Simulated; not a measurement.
# H₂Ge–OH⁺, singlet: the ladder up to RCCSDT(Q)

Geometry: that of the H2Ge–OH, doublet, kept fixed.

```xyz
5

Ge   -0.0355   -0.0143    0.3240
O     0.0804    0.1095   -1.4538
H     0.7510   -1.2726    0.7957
H     0.6191    1.2927    0.8260
H    -0.0874   -0.7275   -1.8934
```

Basis cc-pVDZ. Correlated methods freeze the noble-gas cores and the filled d shells of p-block atoms, which leaves 12 electrons in 41 orbitals. Prefix R: restricted or restricted open-shell reference. No spin–orbit coupling is included, and no scalar relativity.

Full CI isn't at hand for all of this; RCCSDT(Q) serves as the reference, and is uncertain by about the last step of the cluster series.

```
UHF ⟨S²⟩                          : 0.000
T1 diagnostic (RCCSD)             : 0.0304
largest doubles amplitude (RCCSD) : 0.069
```

```
   level  E − E(RCCSDT(Q)) (kcal/mol)  share of correlation (%)  wall time
     RHF                       197.17                      0.00          –
    RMP2                        20.09                     89.81          –
   RCCSD                         7.01                     96.44          –
RCCSD(T)                         1.31                     99.34      0.9 s
 BCCD(T)                         1.32                     99.33        1 s
  RCCSDT                         0.76                     99.61          –
```

The correlation energy at RCCSDT(Q), counted from RHF, is -8.550 eV. That run took 17 s on 1 thread of Arm Neoverse V2, shared host.

Times hold each run's SCF and search for its determinant on a shared host, so for small cases they say little of a method's own cost; they ran on 1 thread of Arm Neoverse V2.
